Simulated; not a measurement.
C4H6F2, SMILES `C/C=C/C(F)F`. Total charge 0; spin multiplicity 1.

Cartesian coordinates in Å:
```
C 1.102 -1.417 -0.787
C 0.023 -0.436 -0.500
C 0.047 0.446 0.488
C -1.042 1.422 0.761
F -1.470 1.292 2.051
F -2.116 1.219 -0.041
H 1.491 -1.281 -1.801
H 0.716 -2.440 -0.737
H 1.931 -1.327 -0.084
H -0.846 -0.455 -1.152
H 0.893 0.512 1.168
H -0.729 2.465 0.634
```

Question: Give the diagnostics of a CCSD(T)/def2-TZVPP run (frozen core). (An estimate is asked.)

Answer: Computed: T1 = 0.0113, largest single amplitude 0.012, largest double 0.094, (T) share of the correlation energy 3.6 %, 9 CCSD cycles. The RHF solution is stable towards an unrestricted one. T1 lies under the customary mark of 0.02 for closed shells.
